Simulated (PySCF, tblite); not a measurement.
# C3H7P: changes of charge, part 2 of 2

tblite 0.8.0 and PySCF 2.14.0. Atoms count from 0. Earlier steps stand in the parts before.

## Step 11: Harmonic vibrations (C3H7P+ (doublet), C=C(C)[PH2+]): PBE0-D3(BJ)/def2-SVP

Job settings and geometry (Å):

```
{"job": {"xc": "PBE0", "basis": "def2-SVP", "d3": "d3bj", "grid": 2, "kind": "hessian"}, "charge": 1, "multiplicity": 2}
C      0.368553     1.467922     0.104280
C      0.053144     0.141498    -0.042414
C     -1.344265    -0.393386    -0.047286
P      1.387504    -0.952008    -0.365867
H      1.391875     1.849645     0.034135
H     -0.419575     2.196929     0.320574
H     -1.471095    -1.205118     0.685106
H     -2.054228     0.408974     0.193195
H     -1.613823    -0.791372    -1.038989
H      2.606234    -0.471441     0.159820
H      1.142875    -2.257611     0.111309
```

Standard output:

```text
coarse grid: 9224 points
cycle   1  E = -458.9973972807  dE =  5.000e-01  |g| = 1.973e-01  |ddm| = 2.268e+00
cycle   2  E = -458.9836629778  dE =  1.373e-02  |g| = 2.500e-01  |ddm| = 6.170e-01
cycle   3  E = -459.0244878065  dE = -4.082e-02  |g| = 5.006e-02  |ddm| = 3.533e-01
cycle   4  E = -459.0259701392  dE = -1.482e-03  |g| = 1.927e-02  |ddm| = 6.847e-02
cycle   5  E = -459.0262879232  dE = -3.178e-04  |g| = 5.982e-03  |ddm| = 2.987e-02
cycle   6  E = -459.0263499380  dE = -6.201e-05  |g| = 2.813e-03  |ddm| = 1.389e-02
cycle   7  E = -459.0263733874  dE = -2.345e-05  |g| = 1.392e-03  |ddm| = 1.093e-02
cycle   8  E = -459.0263763987  dE = -3.011e-06  |g| = 8.820e-04  |ddm| = 3.816e-03
final grid: 83160 points
cycle   9  E = -459.0812317501  dE = -9.470e-06  |g| = 5.342e-03  |ddm| = 1.523e-02
cycle  10  E = -459.0812103446  dE =  2.141e-05  |g| = 8.070e-03  |ddm| = 1.339e-02
cycle  11  E = -459.0812485947  dE = -3.825e-05  |g| = 5.697e-04  |ddm| = 8.445e-03
cycle  12  E = -459.0812487742  dE = -1.795e-07  |g| = 1.274e-04  |ddm| = 6.149e-04
cycle  13  E = -459.0812487920  dE = -1.783e-08  |g| = 5.917e-05  |ddm| = 2.223e-04
cycle  14  E = -459.0812487980  dE = -6.046e-09  |g| = 2.528e-05  |ddm| = 1.869e-04
cycle  15  E = -459.0812487987  dE = -7.028e-10  |g| = 1.657e-05  |ddm| = 5.736e-05
cycle  16  E = -459.0812487990  dE = -2.839e-10  |g| = 5.136e-06  |ddm| = 3.656e-05
cycle  17  E = -459.0812487991  dE = -3.661e-11  |g| = 2.269e-06  |ddm| = 1.029e-05
converged SCF energy = -459.0812487991

mode    cm-1
  1      10.5
  2     265.4
  3     289.2
  4     376.7
  5     397.5
  6     508.5
  7     621.3
  8     687.6
  9     743.9
 10     951.3
 11     974.9
 12    1002.6
 13    1021.1
 14    1051.9
 15    1229.2
 16    1379.0
 17    1397.0
 18    1439.6
 19    1455.3
 20    1550.9
 21    2497.1
 22    2547.5
 23    3065.7
 24    3156.6
 25    3164.6
 26    3191.0
 27    3279.0
ZPE 228.815  H(298)-E 247.334  G(298)-E 150.047 kJ/mol  S 326.30 J/(mol K)
```

Run time: 4.4 min. Hardware: 1 thread of Arm Neoverse V2, shared host; peak memory 1.6 GiB.

Zero-point energy 228.81 kJ/mol (xTB gave 218.80).

## Step 12: Single point (C₃H₇P): wB97X-D3(BJ)/ma-def2-TZVP

Geometry: PBE0-D3(BJ)/def2-SVP, that of another charge or spin state.

Settings changed since step 11:

```diff
@@ -1,2 +1,2 @@
-{"job": {"xc": "PBE0", "basis": "def2-SVP", "d3": "d3bj", "grid": 2, "kind": "hessian"}, "charge": 1, "multiplicity": 2}
+{"job": {"kind": "sp", "xc": "wB97X", "basis": "ma-def2-TZVP", "d3": "d3bj", "grid": 2}, "charge": 0, "multiplicity": 1}
 C      0.368553     1.467922     0.104280
```

Standard output:

```text
coarse grid: 9224 points
cycle   1  E = -459.9566415368  dE =  3.494e-01  |g| = 2.387e-01  |ddm| = 2.317e+00
cycle   2  E = -459.9725315498  dE = -1.589e-02  |g| = 1.389e-01  |ddm| = 4.697e-01
cycle   3  E = -459.9766945293  dE = -4.163e-03  |g| = 5.068e-02  |ddm| = 1.417e-01
cycle   4  E = -459.9774369930  dE = -7.425e-04  |g| = 1.564e-02  |ddm| = 6.860e-02
cycle   5  E = -459.9775138970  dE = -7.690e-05  |g| = 4.297e-03  |ddm| = 2.198e-02
cycle   6  E = -459.9775228120  dE = -8.915e-06  |g| = 1.296e-03  |ddm| = 1.003e-02
final grid: 83160 points
cycle   7  E = -459.9692220291  dE = -3.067e-05  |g| = 2.958e-03  |ddm| = 4.768e-02
cycle   8  E = -459.9692234007  dE = -1.372e-06  |g| = 2.180e-03  |ddm| = 5.769e-03
cycle   9  E = -459.9692245235  dE = -1.123e-06  |g| = 2.712e-04  |ddm| = 1.741e-03
cycle  10  E = -459.9692245624  dE = -3.897e-08  |g| = 2.129e-04  |ddm| = 9.654e-04
cycle  11  E = -459.9692245769  dE = -1.444e-08  |g| = 4.113e-05  |ddm| = 2.951e-04
cycle  12  E = -459.9692245795  dE = -2.642e-09  |g| = 2.021e-05  |ddm| = 2.712e-04
converged SCF energy = -459.9692245795
```

Run time: 8.6 s. Hardware: 1 thread of Arm Neoverse V2, shared host; peak memory 0.66 GiB.

## Step 13: Single point (C3H7P+ (doublet), C=C(C)[PH2+]): wB97X-D3(BJ)/ma-def2-TZVP

Geometry: PBE0-D3(BJ)/def2-SVP.

Settings changed since step 12:

```diff
@@ -1,2 +1,2 @@
-{"job": {"kind": "sp", "xc": "wB97X", "basis": "ma-def2-TZVP", "d3": "d3bj", "grid": 2}, "charge": 0, "multiplicity": 1}
+{"job": {"kind": "sp", "xc": "wB97X", "basis": "ma-def2-TZVP", "d3": "d3bj", "grid": 2}, "charge": 1, "multiplicity": 2}
 C      0.368553     1.467922     0.104280
```

Standard output:

```text
final grid: 83160 points
cycle   1  E = -459.6710690565  dE = -2.785e-02  |g| = 1.145e-01  |ddm| = 4.110e-01
cycle   2  E = -459.6756963083  dE = -4.627e-03  |g| = 7.015e-02  |ddm| = 1.857e-01
cycle   3  E = -459.6779150055  dE = -2.219e-03  |g| = 1.431e-02  |ddm| = 5.788e-02
cycle   4  E = -459.6781133225  dE = -1.983e-04  |g| = 7.043e-03  |ddm| = 1.559e-02
cycle   5  E = -459.6782583726  dE = -1.451e-04  |g| = 3.496e-03  |ddm| = 1.721e-02
cycle   6  E = -459.6783109137  dE = -5.254e-05  |g| = 1.905e-03  |ddm| = 1.091e-02
cycle   7  E = -459.6783210784  dE = -1.016e-05  |g| = 9.425e-04  |ddm| = 4.540e-03
cycle   8  E = -459.6783246510  dE = -3.573e-06  |g| = 3.925e-04  |ddm| = 3.368e-03
cycle   9  E = -459.6783254083  dE = -7.573e-07  |g| = 2.644e-04  |ddm| = 1.543e-03
cycle  10  E = -459.6783255848  dE = -1.765e-07  |g| = 1.475e-04  |ddm| = 5.465e-04
cycle  11  E = -459.6783257503  dE = -1.655e-07  |g| = 7.567e-05  |ddm| = 8.380e-04
cycle  12  E = -459.6783257802  dE = -2.983e-08  |g| = 2.996e-05  |ddm| = 3.651e-04
cycle  13  E = -459.6783257833  dE = -3.130e-09  |g| = 9.509e-06  |ddm| = 1.276e-04
converged SCF energy = -459.6783257833
```

Run time: 20 s. Hardware: 1 thread of Arm Neoverse V2, shared host; peak memory 0.75 GiB.

## Step 14: Single point (C3H7P): wB97X-D3(BJ)/ma-def2-TZVP in acetonitrile

Geometry: PBE0-D3(BJ)/def2-SVP.

Job settings and geometry (Å):

```
{"job": {"kind": "sp", "xc": "wB97X", "basis": "ma-def2-TZVP", "d3": "d3bj", "grid": 2, "solvent": "acetonitrile"}, "charge": 0, "multiplicity": 1}
C      0.311769     1.606395    -0.091072
C      0.178444     0.275058    -0.036184
C     -1.137943    -0.407372     0.176181
P      1.710953    -0.731520    -0.240558
H      1.285854     2.078521    -0.247413
H     -0.554093     2.268857     0.019167
H     -1.114678    -1.033298     1.083535
H     -1.960241     0.317709     0.276171
H     -1.370767    -1.082950    -0.663426
H      1.478647    -1.627365     0.852722
H      1.177740    -1.669228    -1.182982
```

Standard output:

```text
final grid: 83160 points
cycle   1  E = -459.9962949529  dE = -3.663e-04  |g| = 9.171e-03  |ddm| = 3.704e-01
cycle   2  E = -459.9963439755  dE = -4.902e-05  |g| = 4.635e-03  |ddm| = 1.201e-01
cycle   3  E = -459.9963532497  dE = -9.274e-06  |g| = 2.254e-03  |ddm| = 3.599e-02
cycle   4  E = -459.9963566432  dE = -3.393e-06  |g| = 8.159e-04  |ddm| = 3.302e-02
cycle   5  E = -459.9963569603  dE = -3.171e-07  |g| = 2.040e-04  |ddm| = 7.169e-03
cycle   6  E = -459.9963569854  dE = -2.513e-08  |g| = 6.548e-05  |ddm| = 1.674e-03
cycle   7  E = -459.9963569879  dE = -2.417e-09  |g| = 1.969e-05  |ddm| = 3.482e-04
converged SCF energy = -459.9963569879
```

Run time: 8.3 s. Hardware: 1 thread of Arm Neoverse V2, shared host; peak memory 0.72 GiB.

## Step 15: Single point (C3H7P+ (doublet), C=C(C)[PH2+]): wB97X-D3(BJ)/ma-def2-TZVP in acetonitrile

Geometry: PBE0-D3(BJ)/def2-SVP.

Job settings and geometry (Å):

```
{"job": {"kind": "sp", "xc": "wB97X", "basis": "ma-def2-TZVP", "d3": "d3bj", "grid": 2, "solvent": "acetonitrile"}, "charge": 1, "multiplicity": 2}
C      0.368553     1.467922     0.104280
C      0.053144     0.141498    -0.042414
C     -1.344265    -0.393386    -0.047286
P      1.387504    -0.952008    -0.365867
H      1.391875     1.849645     0.034135
H     -0.419575     2.196929     0.320574
H     -1.471095    -1.205118     0.685106
H     -2.054228     0.408974     0.193195
H     -1.613823    -0.791372    -1.038989
H      2.606234    -0.471441     0.159820
H      1.142875    -2.257611     0.111309
```

Standard output:

```text
final grid: 83160 points
cycle   1  E = -459.7717731512  dE = -9.572e-04  |g| = 1.094e-02  |ddm| = 1.884e-01
cycle   2  E = -459.7719131490  dE = -1.400e-04  |g| = 6.184e-03  |ddm| = 5.415e-02
cycle   3  E = -459.7719586869  dE = -4.554e-05  |g| = 3.452e-03  |ddm| = 1.180e-02
cycle   4  E = -459.7719938813  dE = -3.519e-05  |g| = 1.854e-03  |ddm| = 1.250e-02
cycle   5  E = -459.7720082932  dE = -1.441e-05  |g| = 1.132e-03  |ddm| = 5.201e-03
cycle   6  E = -459.7720175927  dE = -9.299e-06  |g| = 5.880e-04  |ddm| = 5.733e-03
cycle   7  E = -459.7720196131  dE = -2.020e-06  |g| = 2.482e-04  |ddm| = 3.224e-03
cycle   8  E = -459.7720198798  dE = -2.667e-07  |g| = 1.648e-04  |ddm| = 8.021e-04
cycle   9  E = -459.7720200493  dE = -1.695e-07  |g| = 7.329e-05  |ddm| = 8.741e-04
cycle  10  E = -459.7720200763  dE = -2.702e-08  |g| = 3.226e-05  |ddm| = 3.139e-04
cycle  11  E = -459.7720200800  dE = -3.691e-09  |g| = 1.416e-05  |ddm| = 1.264e-04
converged SCF energy = -459.7720200800
```

Wall time 18 s (1 thread of Arm Neoverse V2, shared host); peak memory 0.72 GiB.

## Step 16: Changes of charge: wB97X-D3(BJ)/ma-def2-TZVP

This step combines the energies above: geometries from PBE0-D3(BJ)/def2-SVP, zero-point and thermal terms from PBE0-D3(BJ)/def2-SVP.

Job settings and geometry (Å):

```
{"job": {"kind": "rx", "dirs": [1], "geom": {"xc": "PBE0", "basis": "def2-SVP", "d3": "d3bj", "grid": 1}, "hess": 1, "level": {"xc": "wB97X", "basis": "ma-def2-TZVP", "d3": "d3bj", "solvents": ["acetonitrile"]}}, "charge": 0, "multiplicity": 1}
C      0.311769     1.606395    -0.091072
C      0.178444     0.275058    -0.036184
C     -1.137943    -0.407372     0.176181
P      1.710953    -0.731520    -0.240558
H      1.285854     2.078521    -0.247413
H     -0.554093     2.268857     0.019167
H     -1.114678    -1.033298     1.083535
H     -1.960241     0.317709     0.276171
H     -1.370767    -1.082950    -0.663426
H      1.478647    -1.627365     0.852722
H      1.177740    -1.669228    -1.182982
```

Output (the driver's rows laid out field by field):

```text
ionisation and electron attachment, wB97X-D3(BJ)/ma-def2-TZVP // PBE0-D3(BJ)/def2-SVP

row 1
  change                  oxidation
  charge                  1
  multiplicity            2
  vertical_ev             9.6917
  vertical_s2             0.753
  formula                 C3H7P
  smiles                  C=C(C)[PH2+]
  kept                    yes
  pieces                  1
  point_group             C1
  adiabatic_electronic_ev 8.565
  adiabatic_ev            8.5398
  free_energy_ev          8.5025
  s2                      0.782
  bonds_moved             1 3 1.845 1.755; 0 1 1.339 1.371; 3 10 1.432 1.411; 3 9 1.432 1.412
  spin_on                 3 P 0.664; 0 C 0.409
  charge_moved            3 P 0.452; 0 C 0.142; 10 H 0.104; 9 H 0.102
  vertical_back_ev        7.9158
  relaxation_parent_ev    0.6492
  relaxation_ion_ev       1.1268
  reorganisation_ev       1.776
  solution                solvent acetonitrile, absolute_potential_v 6.042, solvation_parent_kj -8.6, solvation_ion_kj -245.99
```

It took 9.1 min on 1 thread of Arm Neoverse V2, shared host; peak memory 0.72 GiB.

Energy taken up on oxidation, or given off on reduction (eV; adiabatic with zero-point energy):

```
                    change       product  vertical  adiabatic  free energy  reorganisation  ⟨S²⟩
oxidation (multiplicity 2)  C=C(C)[PH2+]      9.69       8.54         8.50            1.78  0.78
```

On oxidation to multiplicity 2 charge changes most on P3 (+0.45 e), C0 (+0.14 e), H10 (+0.10 e); the spin sits on P3 (0.66), C0 (0.41); the bond C1–P3 goes from 1.845 to 1.755 Å; the absolute potential is 6.04 V in acetonitrile.

## Step 17: Results

The summary covers parts 1 to 2.

| quantity | value |
| --- | --- |
| strongest single infrared mode (GFN2-xTB) | 2296 cm⁻¹, 185 km/mol |
| zero-point energy (GFN2-xTB) | 53.9 kcal/mol |
| point group | Cs |
| rotational constants (main isotopes) | 8.82, 4.46, 3.10 GHz |
| ionisation energy (wB97X-D3(BJ)/ma-def2-TZVP) | vertical 9.69 eV, adiabatic 8.54 eV |

What this shows: No mode is imaginary among the 27: a minimum at this level. The strongest single mode, at 2296 cm⁻¹, moves mainly H9 and H10. GFN2-xTB is a fitted tight-binding method: band positions and strengths are rough. Its intensities can rank the bands wrongly. Over 3 steps the energy fell by 0.064 eV; of the close pairs, P3–H10 changed most, 1.398 to 1.432 Å (PBE0/def2-SVP). At wB97X-D3(BJ)/ma-def2-TZVP, relaxation with the zero-point term after oxidation moves the energy taken up from 9.69 eV (vertical) to 8.54 eV (adiabatic, with zero-point energy).
